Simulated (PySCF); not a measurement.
# CHF2 (difluoromethyl radical): UCCSD(T)/STO-3G

What is the vertical ionisation energy of CHF2 (difluoromethyl radical) at UCCSD(T)/STO-3G? 

Program for the calculation: PySCF 2.14.0.

4 further runs of the same task are left out: 4 set aside as unsound or not needed.

## Step 1: Starting point

The species is CHF2 (4 atoms), meant as a doublet with charge 0. As SMILES, `F[CH]F`. The shape is that of a PBE0-D4/def2-TZVP optimisation.

Bond lengths: F1–C2 1.321 Å, C2–F3 1.321 Å, C2–H4 1.090 Å. Angles: F1–C2–F3 111.3°, F1–C2–H4 114.3°, F3–C2–H4 114.3°.

## Step 2: A single-point energy at UCCSD(T)/STO-3G

File run.py:

```python
from pyscf import gto, scf, cc

mol = gto.M(
    atom='''
F   -1.208200   0.264600  -0.141700
C    0.038600   0.063400   0.244400
F    0.433100  -1.166800  -0.029600
H    0.736500   0.838700  -0.073100
''',
    basis='sto-3g',
    max_memory=1860,
    spin=1,
    verbose=3,
)

calc0 = scf.UHF(mol)
calc0.conv_tol = 1e-10
calc0.kernel()
if not calc0.converged:
    calc0 = calc0.newton().run(calc0.mo_coeff, calc0.mo_occ)

mycc = cc.CCSD(calc0, frozen=3)
mycc.kernel()
e_t = mycc.ccsd_t()
etot = mycc.e_tot + e_t
print('Final energy', etot)
```

The run is started by

```bash
OMP_NUM_THREADS=1 python run.py
```

What it wrote:

```text
converged SCF energy = -234.001309028623  <S^2> = 0.7549437  2S+1 = 2.0049376
E(UCCSD) = -234.0953830476804  E_corr = -0.09407401905757173
UCCSD(T) correction = -0.00324540050009582
Final energy -234.09862844818048
```

Wall time 0.38 s (1 thread of AMD EPYC 9R45 (Zen 5), shared host); peak memory 0.1 GiB.

## Step 3: The singlet cation at the same level

File job.py:

```python
from pyscf import gto, cc

mol = gto.Mole()
mol.atom = '''
F     -2.283167     0.500022    -0.267774
C      0.072943     0.119809     0.461849
F      0.818440    -2.204932    -0.055936
H      1.391783     1.584913    -0.138139
'''
mol.basis = 'sto-3g'
mol.verbose = 3
mol.charge = 1
mol.max_memory = 1860
mol.unit = 'bohr'
mol.build()

myscf = mol.RHF()
myscf.conv_tol = 1e-10
myscf.kernel()
if not myscf.converged:
    myscf = myscf.newton().run(myscf.mo_coeff, myscf.mo_occ)

mycc = cc.CCSD(myscf, frozen=3)
mycc.kernel()
e_t = mycc.ccsd_t()
e_tot = mycc.e_tot + e_t
print(f'total energy: {e_tot:.8f} hartree')
```

The run is started by

```bash
OMP_NUM_THREADS=1 python job.py
```

What it wrote:

```text
converged SCF energy = -233.716090434571
E(CCSD) = -233.8687139631031  E_corr = -0.1526235285324262
CCSD(T) correction = -0.0131260838760517
total energy: -233.88184005 hartree
```

Run time: 0.42 s. Hardware: 1 thread of AMD EPYC 9R45 (Zen 5), shared host; peak memory 0.12 GiB.

## Step 4: Summary of results

At UCCSD(T)/STO-3G, 3 core orbitals frozen:

| quantity | value |
| --- | --- |
| doublet CHF2: total energy | -234.09863 Eh |
| doublet CHF2: dipole moment (Hartree–Fock density) | 0.91 D |
| doublet CHF2: HOMO energy (Hartree–Fock orbitals) (highest over α and β) | -8.37 eV |
| doublet CHF2: LUMO energy (Hartree–Fock orbitals) (lowest over α and β) | 7.74 eV |
| doublet CHF2: correlation energy (3 core orbitals frozen) | -97.3 mEh |
| doublet CHF2: (T) correction | -3.25 mEh |
| doublet CHF2: ⟨S²⟩ of the reference determinant | 0.755 |
| doublet CHF2: T1 diagnostic | 0.014 |
| singlet cation: total energy | -233.88184 Eh |
| singlet cation: HOMO energy (Hartree–Fock orbitals) | -23.72 eV |
| singlet cation: LUMO energy (Hartree–Fock orbitals) | -6.88 eV |
| singlet cation: HOMO–LUMO gap (Hartree–Fock orbitals) | 16.84 eV |
| singlet cation: correlation energy (3 core orbitals frozen) | -165.7 mEh |
| singlet cation: (T) correction | -13.13 mEh |
| singlet cation: T1 diagnostic | 0.029 |
| vertical ionisation energy (to the singlet cation) | 5.899 eV |

In words: Removing an electron at fixed nuclei costs 5.90 eV (569 kJ/mol). Only the singlet of the ionised species was computed; a triplet could lie lower. In a minimal basis such a difference can be off by several eV, whatever the method. Mulliken charges (doublet CHF2) of the mean-field density run from -0.14 on F1 to +0.22 on C2; they depend strongly on the basis. The triples (doublet CHF2) make up 3.3 % of the correlation energy. The T1 diagnostic (singlet cation) of 0.029 is above the customary mark for such species, so a single reference may not serve.
